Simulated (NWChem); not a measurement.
# C2H3F (SMILES C[C]F): a first try and a second

Wanted: energy and one-electron properties of C2H3F, UFT97/6-311++G**.

The calculation is run with NWChem 7.3.0.

2 further runs of the same task are left out: 2 set aside as unsound or not needed.

### Step 1. The system as given

The species is C2H3F (6 atoms), meant as a triplet with charge 0. SMILES: `C[C]F`. The shape is that of a GFN2-xTB optimisation.

Bond lengths: C1–C2 1.456 Å, C2–F3 1.336 Å, C1–H4 1.088 Å, C1–H5 1.099 Å, C1–H6 1.099 Å. Angles: C1–C2–F3 124.9°, C2–C1–H4 109.2°, C2–C1–H5 111.5°, C2–C1–H6 111.4°, H4–C1–H5 108.2°, H4–C1–H6 108.3°, H5–C1–H6 108.3°.

### Step 2. The input as first written

File c2h3f.nw:

```
START c2h3f
memory 2200 mb
charge 0

GEOMETRY noautosym nocenter noautoz
 C       -0.329570       0.235100      -0.209810
 C        0.279200      -0.894820       0.477170
 F        1.542650      -0.935780       0.909790
 H       -1.370740       0.003860      -0.424550
 H        0.177520       0.448790      -1.161080
 H       -0.299060       1.142850       0.408490
END

BASIS "ao basis" spherical
 C library 6-311++G**
 F library 6-311++G**
 H library 6-311++G**
END

DFT
 xc ft97
 mult 3
 disp vdw 4
 grid coarse
 maxiter 75
 print low
END

PROPERTY
 esp
 efield
 dipole
END

TASK dft property
```

The run is started by

```console
$ nwchem c2h3f.nw > c2h3f.out
```

The log of the run:

```text
Northwest Computational Chemistry Package (NWChem) 7.3.0
             --------------------------------------------------------

           Job information
           ---------------

    nwchem branch   = 7.3.0
    use scalapack   = T
    input           = c2h3f.nw
    prefix          = c2h3f.
    data base       = ./c2h3f.db
    status          = startup
    nproc           =        1

           Memory information
           ------------------

    heap     =     72089594 doubles =      550.0 Mbytes
    stack    =     72089599 doubles =      550.0 Mbytes
    global   =    144179200 doubles =     1100.0 Mbytes (distinct from heap & stack)
    total    =    288358393 doubles =     2200.0 Mbytes
    verify   = yes
    hardfail = no

           Directory information
           ---------------------

  0 permanent = .
  0 scratch   = .

[... 29 lines left out ...]
            Nuclear Dipole moment (a.u.)
[... 58 lines left out ...]
                              NWChem Property Module
                              ----------------------

  itol2e modified to match energy
  convergence criterion.

                                 NWChem DFT Module
                                 -----------------

  Caching 1-el integrals
 ------------------------------------------------------------------------
  vdw 4: scaling factors not available                   0
 ------------------------------------------------------------------------
 ------------------------------------------------------------------------
  current input line :
    35: TASK dft property
 ------------------------------------------------------------------------
 ------------------------------------------------------------------------
 This error has not yet been assigned to a category
 ------------------------------------------------------------------------

0: vdw 4: scaling factors not available:Received an Error in Communication
  Errorcode: -1
```

Wall time 0.5 s (1 thread of AMD EPYC 9R45 (Zen 5), shared host); peak memory 0.088 GiB.

### Step 3. What went wrong

The job stopped with an error part of the way.

The telling line is `vdw 4: scaling factors not available                   0`. What is wrong: no dispersion parameters. To mend it: dispersion none in place of D3(BJ).

### Step 4. Try two

File c2h3f.nw:

```
start c2h3f
memory stack 880 mb heap 220 mb global 1100 mb
charge 0

geometry noautosym nocenter noautoz
   C     -0.329570     0.235100    -0.209810
   C      0.279200    -0.894820     0.477170
   F      1.542650    -0.935780     0.909790
   H     -1.370740     0.003860    -0.424550
   H      0.177520     0.448790    -1.161080
   H     -0.299060     1.142850     0.408490
end

basis "ao basis" spherical
   * library 6-311++G**
end

dft
   xc ft97
   mult 3
   grid coarse
   maxiter 200
   print low
end

property
   esp
   efield
   dipole
end

task dft property
```

The run is started by

```console
$ nwchem c2h3f.nw > c2h3f.out
```

The log of the run:

```text
[...]
 d= 0,ls=0.0,diis     1   -177.6039098782 -2.43D+02  8.51D-03  2.04D-01     1.0
[...]
 d= 0,ls=0.0,diis    11   -177.6757650252 -3.92D-08  1.57D-06  4.03D-08     9.2
[...]
         Total DFT energy =     -177.675765025193
      One electron energy =     -371.557689091472
           Coulomb energy =      151.257858451895
    Exchange-Corr. energy =      -22.292166748173
 Nuclear repulsion energy =       64.916232362557
[...]
      <S2> =      2.0071 (Exact =     2.0000)
[...]
   Dipole moment        1.7854165019 Debye(s)
             DMX       -0.9570493720 DMXEFC        0.0000000000
             DMY        1.2463607791 DMYEFC        0.0000000000
             DMZ       -0.8475573095 DMZEFC        0.0000000000
   -EFC- dipole         0.0000000000 DEBYE(S)
   Total dipole         1.7854165019 DEBYE(S)
[...]
```

Run time: 9.9 s. Hardware: 1 thread of AMD EPYC 9R45 (Zen 5), shared host; peak memory 0.12 GiB.

### Step 5. What came out

At UFT97/6-311++G**:

| quantity | value |
| --- | --- |
| total energy | -177.67577 Eh |
| dipole moment | 1.79 D |
| ⟨S²⟩ | 2.007 |
